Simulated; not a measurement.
`Cc1ccon1` + `C=C(O)C=N` → `C=C(C=N)OC` + `c1cnoc1`  (substitution at a C–C bond)

Computed with an electronic-structure code on PBE0-D4/def2-TZVP structures; ΔE is electronic, products minus reactants. CBS: MP2 limit from def2 TZ/QZ plus the TZ coupled-cluster correction, frozen cores. DFT in def2-TZVPP. One conformer a species, not always the lowest.

```
 level  ΔE (kJ/mol)
  BLYP         97.9
r2SCAN        106.1
```

**Question.** What does CCSD(T)/CBS give? (An estimate is asked.)

**Answer.** The calculation gave: +98.2 kJ/mol. The listed levels differ from it by -0.3, 7.9 kJ/mol.

Largest T1 diagnostic among the species: 0.016.

At CCSD(T), def2-SVP lies −4.7 kJ/mol from the extrapolated value and def2-TZVPP −3.3 kJ/mol. In def2-TZVPP, CCSD(T) changes the Hartree–Fock value by +7.5 kJ/mol (the triples alone add +1.1 kJ/mol) and MP2 changes it by +13.9 kJ/mol.

CCSD(T)/CBS has its own doubt, a few kJ/mol and more with outer-core shells, so smaller differences from it don't rank the levels.

Wall-clock times of runs on species here (8 to 13 atoms): PBE0-D4/def2-TZVPP single point (4 runs), 1.2 to 3.3 s each; CCSD(T)/def2-TZVPP single point (4 runs), 35 s to 6.1 min each. They ran on 2 to 4 threads of Arm Neoverse V1 or Arm Neoverse V2. The hosts were shared with other jobs. The program was a development build.
